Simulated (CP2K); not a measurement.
# MP2/cc-pVDZ run of C4H6 (2-butyne)

Aim: the energy change on altering one bond length of C4H6 (2-butyne) at MP2/cc-pVDZ, from 2 runs. 

Program for the calculation: CP2K 2026.2.

1 further run of the same task is left out (set aside as unsound or not needed).

### Step 1. Starting point

C4H6: 10 atoms, total charge 0, spin state singlet. As SMILES, `CC#CC`. The coordinates come from a PBE0-D4/def2-TZVP relaxation.

Bond lengths: C1–C2 1.451 Å, C2–C3 1.202 Å, C3–C4 1.451 Å, C1–H5 1.093 Å, C1–H6 1.093 Å, C1–H7 1.093 Å, C4–H8 1.093 Å, C4–H9 1.093 Å, C4–H10 1.093 Å. Some angles: C1–C2–C3 180.0°, C2–C3–C4 180.0°, C2–C1–H5 111.1°, C2–C1–H6 111.1°, C2–C1–H7 111.1°, C3–C4–H8 111.1°, C3–C4–H9 111.1°, C3–C4–H10 111.1°, H5–C1–H6 107.8°, H5–C1–H7 107.8°.

### Step 2. A single-point energy at MP2/cc-pVDZ

Input file gas.inp:

```
&GLOBAL
 PROJECT_NAME gas
 RUN_TYPE ENERGY
 PRINT_LEVEL MEDIUM
&END GLOBAL
&FORCE_EVAL
 METHOD Quickstep
 &DFT
  BASIS_SET_FILE_NAME ./cc_pvdz.basis
  POTENTIAL_FILE_NAME POTENTIAL
  CHARGE 0
  MULTIPLICITY 1
  &QS
   METHOD GAPW
   EPS_DEFAULT 1.0E-10
  &END QS
  &MGRID
   CUTOFF 280
   REL_CUTOFF 50
   NGRIDS 4
  &END MGRID
  &POISSON
   PERIODIC NONE
   POISSON_SOLVER MULTIPOLE
  &END POISSON
  &SCF
   SCF_GUESS ATOMIC
   EPS_SCF 1.0E-07
   MAX_SCF 150
   ADDED_MOS 5
   &DIAGONALIZATION
    ALGORITHM STANDARD
   &END DIAGONALIZATION
   &MIXING
    METHOD DIRECT_P_MIXING
    ALPHA 0.4
   &END MIXING
  &END SCF
  &XC
   &XC_FUNCTIONAL NONE
   &END XC_FUNCTIONAL
   &HF
    FRACTION 1
    &SCREENING
     EPS_SCHWARZ 1.0E-10
     SCREEN_ON_INITIAL_P F
    &END SCREENING
    &INTERACTION_POTENTIAL
     POTENTIAL_TYPE COULOMB
    &END INTERACTION_POTENTIAL
    &MEMORY
     MAX_MEMORY 1050
    &END MEMORY
   &END HF
   &WF_CORRELATION
    &MP2
     METHOD DIRECT_CANONICAL
    &END MP2
    MEMORY 900
   &END WF_CORRELATION
  &END XC
  &PRINT
   &MOMENTS
    PERIODIC F
    REFERENCE COM
    MAX_MOMENT 1
   &END MOMENTS
   &MO ON
    ENERGIES T
    OCCUPATION_NUMBERS T
    NDIGITS 6
    &EACH
     QS_SCF 0
    &END EACH
    ADD_LAST NUMERIC
   &END MO
   &LOWDIN ON
   &END LOWDIN
   &HIRSHFELD OFF
   &END HIRSHFELD
   &MO_MOLDEN ON
    NDIGITS 8
   &END MO_MOLDEN
  &END PRINT
 &END DFT
 &SUBSYS
  &CELL
   ABC [angstrom] 10.8 11.1 11.4
   PERIODIC NONE
  &END CELL
  &COORD
   UNIT bohr
   C     -1.8678053     2.2890253    -2.4908480
   C     -0.5364932     0.6632939    -0.7286784
   C      0.5665399    -0.6831360     0.7303791
   C      1.8993637    -2.3083005     2.4919818
   H     -2.9396580     1.1776773    -3.8629781
   H     -3.1960938     3.5250951    -1.5038440
   H     -0.5504772     3.4859778    -3.5387011
   H      3.9362995    -2.2586007     2.1535319
   H      1.5688506    -1.7181390     4.4436910
   H      1.2765100    -4.2694582     2.3111351
  &END COORD
  &TOPOLOGY
   &CENTER_COORDINATES
   &END CENTER_COORDINATES
  &END TOPOLOGY
  &KIND C
   BASIS_SET cc-pVDZ
   POTENTIAL ALL
   LEBEDEV_GRID 194
   RADIAL_GRID 100
  &END KIND
  &KIND H
   BASIS_SET cc-pVDZ
   POTENTIAL ALL
   LEBEDEV_GRID 194
   RADIAL_GRID 100
  &END KIND
 &END SUBSYS
&END FORCE_EVAL
```

Run with:

```console
$ OMP_NUM_THREADS=1 cp2k.psmp gas.inp > gas.out
```

Log:

```text
CP2K| version string:                                       CP2K version 2026.2
[...]
 GLOBAL| Method name                                                        CP2K
[...]
 GLOBAL| Run type                                                         ENERGY
[...]
 DFT| Spin restricted Kohn-Sham (RKS) calculation                            RKS
 DFT| Multiplicity                                                             1
[...]
 DFT| Charge                                                                   0
[...]
 QS| Method:                                                                GAPW
[...]
 QS| Density cutoff [a.u.]:                                                140.0
[...]
 QS| Relative density cutoff [a.u.]:                                        25.0
[...]
                             - Atoms:                                         10
[...]
                             - Spherical basis functions:                     86
[...]
 Number of electrons:                                                         30
[...]
     1 P_Mix/Diag. 0.40E+00    3.5     0.78116503      -156.4106731975 -1.56E+02
[...]
    16 DIIS/Diag.  0.27E-07    0.5     0.00000005      -154.9207050763  2.27E-13
  *** SCF run converged in    16 steps ***
[...]
  Overlap energy of the core charge distribution:               0.00007129638761
  Self energy of the core charge distribution:               -124.91383022942121
  Core Hamiltonian energy:                                    -26.58316968534922
  Hartree energy:                                              51.21836246438152
  Exchange-correlation energy:                                  0.00000000000000
  Hartree-Fock Exchange energy:                               -22.85323504236640
[...]
                     Mulliken Population Analysis
 #  Atom  Element  Kind  Atomic population                           Net charge
       1     C        1          5.953186                              0.046814
       2     C        1          6.238415                             -0.238415
       3     C        1          6.238244                             -0.238244
       4     C        1          5.953226                              0.046774
       5     H        2          0.936218                              0.063782
       6     H        2          0.936192                              0.063808
       7     H        2          0.936211                              0.063789
       8     H        2          0.935978                              0.064022
       9     H        2          0.936198                              0.063802
      10     H        2          0.936133                              0.063867
 # Total charge                             30.000000                  0.000000
[...]
  Dipole moment [Debye]
    X=  0.3084322E-02 Y= -0.1791038E-02 Z=  0.1813741E-02  Total=      0.0040013
[...]
 ENERGY| Total FORCE_EVAL ( QS ) energy [hartree]           -155.468389930093167
[...]
```

Run time: 17 s. Hardware: 1 thread of Arm Neoverse V1, shared host; peak memory 0.71 GiB.

### Step 3. The distorted shape

Input file molecule.inp:

```
&GLOBAL
    PROJECT molecule
    RUN_TYPE ENERGY
    PRINT_LEVEL MEDIUM
&END GLOBAL
&FORCE_EVAL
    METHOD Quickstep
    &DFT
        BASIS_SET_FILE_NAME ./cc_pvdz.basis
        POTENTIAL_FILE_NAME POTENTIAL
        &QS
            METHOD GAPW
            EPS_DEFAULT 1.0E-10
        &END QS
        &MGRID
            CUTOFF 280
            REL_CUTOFF 50
            NGRIDS 4
        &END MGRID
        &POISSON
            PERIODIC NONE
            POISSON_SOLVER MULTIPOLE
        &END POISSON
        &SCF
            SCF_GUESS ATOMIC
            EPS_SCF 1.0E-07
            MAX_SCF 100
            ADDED_MOS 10
            &DIAGONALIZATION
                ALGORITHM STANDARD
            &END DIAGONALIZATION
            &MIXING
                METHOD DIRECT_P_MIXING
                ALPHA 0.4
            &END MIXING
        &END SCF
        &XC
            &XC_FUNCTIONAL NONE
            &END XC_FUNCTIONAL
            ! exact exchange
            &HF
                FRACTION 1
                &SCREENING
                    EPS_SCHWARZ 1.0E-10
                &END SCREENING
                &MEMORY
                    MAX_MEMORY 1050
                &END MEMORY
            &END HF
            ! correlation from orbitals
            &WF_CORRELATION
                &MP2
                    METHOD DIRECT_CANONICAL
                &END MP2
                MEMORY 900
            &END WF_CORRELATION
        &END XC
        ! extra output
        &PRINT
            &MOMENTS
                PERIODIC F
                REFERENCE COM
                MAX_MOMENT 1
            &END MOMENTS
            &MO ON
                ENERGIES T
                OCCUPATION_NUMBERS T
                NDIGITS 6
                &EACH
                    QS_SCF 0
                &END EACH
                ADD_LAST NUMERIC
            &END MO
            &LOWDIN ON
            &END LOWDIN
            &HIRSHFELD OFF
            &END HIRSHFELD
        &END PRINT
    &END DFT
    &SUBSYS
        ! box in angstrom
        &CELL
            ABC 11.6 12.2 12.5
            PERIODIC NONE
        &END CELL
        &COORD
            SCALED T
            C    0.36147086   0.65773898   0.33750124
            C    0.49508086   0.50260529   0.50161876
            C    0.54539983   0.44420365   0.56338676
            C    0.60620155   0.37371184   0.63796276
            H    0.31257431   0.60953406   0.27941324
            H    0.30087603   0.71135373   0.37928524
            H    0.42156569   0.70965701   0.29314124
            H    0.69912397   0.37586758   0.62363476
            H    0.59112397   0.39931020   0.72058676
            H    0.57778776   0.28864627   0.63030676
        &END COORD
        &KIND C
            BASIS_SET cc-pVDZ
            POTENTIAL ALL
            LEBEDEV_GRID 194
            RADIAL_GRID 100
        &END KIND
        &KIND H
            BASIS_SET cc-pVDZ
            POTENTIAL ALL
            LEBEDEV_GRID 194
            RADIAL_GRID 100
        &END KIND
    &END SUBSYS
&END FORCE_EVAL
```

Run with:

```console
$ OMP_NUM_THREADS=1 cp2k.psmp -i molecule.inp -o molecule.out
```

Log (excerpt; [...] marks lines left out):

```text
CP2K| version string:                                       CP2K version 2026.2
[...]
 GLOBAL| Method name                                                        CP2K
[...]
 GLOBAL| Run type                                                         ENERGY
[...]
 DFT| Spin restricted Kohn-Sham (RKS) calculation                            RKS
 DFT| Multiplicity                                                             1
[...]
 DFT| Charge                                                                   0
[...]
 QS| Method:                                                                GAPW
[...]
 QS| Density cutoff [a.u.]:                                                140.0
[...]
 QS| Relative density cutoff [a.u.]:                                        25.0
[...]
                             - Atoms:                                         10
[...]
                             - Spherical basis functions:                     86
[...]
 Number of electrons:                                                         30
[...]
     1 P_Mix/Diag. 0.40E+00    3.0     0.78296123      -155.6041867058 -1.56E+02
[...]
    20 DIIS/Diag.  0.90E-07    0.5     0.00000007      -154.6458148985 -1.14E-13
  *** SCF run converged in    20 steps ***
[...]
  Overlap energy of the core charge distribution:               0.00007094018255
  Self energy of the core charge distribution:               -124.91383022942121
  Core Hamiltonian energy:                                    -27.12255449119716
  Hartree energy:                                              51.85535557732830
  Exchange-correlation energy:                                  0.00000000000000
  Hartree-Fock Exchange energy:                               -22.57508106128588
[...]
                     Mulliken Population Analysis
 #  Atom  Element  Kind  Atomic population                           Net charge
       1     C        1          5.918941                              0.081059
       2     C        1          6.449802                             -0.449802
       3     C        1          6.245829                             -0.245829
       4     C        1          5.922488                              0.077512
[...]
  Dipole moment [Debye]
    X= -0.2949172E+01 Y=  0.3600513E+01 Z= -0.3901122E+01  Total=      6.0728964
[...]
 ENERGY| Total FORCE_EVAL ( QS ) energy [hartree]           -155.220620791503791
[...]
```

Run time: 18 s. Hardware: 1 thread of Arm Neoverse V1, shared host; peak memory 0.75 GiB.

### Step 4. What came out

At MP2/cc-pVDZ:

| quantity | value |
| --- | --- |
| first shape: total energy | -155.46839 Eh |
| first shape: dipole moment (of the density that the program reports) | 0.00 D |
| first shape: HOMO energy (Hartree–Fock orbitals) | -9.76 eV |
| first shape: LUMO energy (Hartree–Fock orbitals) | 5.26 eV |
| first shape: HOMO–LUMO gap (Hartree–Fock orbitals) | 15.02 eV |
| first shape: correlation energy | -547.7 mEh |
| distorted shape: total energy | -155.22062 Eh |
| distorted shape: dipole moment (of the density that the program reports) | 6.07 D |
| distorted shape: HOMO energy (Hartree–Fock orbitals) | -8.80 eV |
| distorted shape: LUMO energy (Hartree–Fock orbitals) | -1.50 eV |
| distorted shape: HOMO–LUMO gap (Hartree–Fock orbitals) | 7.29 eV |
| distorted shape: correlation energy | -574.8 mEh |
| energy change with the C1–C2 bond stretched from 1.451 to 3.193 Å | 6.742 eV |

In words: One bond (distorted shape) is far stretched, which a spin-restricted single reference describes badly; perturbation theory on it can break down and give far too much correlation. With the C1–C2 bond stretched from 1.451 to 3.193 Å the energy rises by 6.74 eV (155 kcal/mol). The first shape isn't relaxed at this level, so the change isn't measured from a minimum. A restricted reference can't describe the breaking bond well at this length.
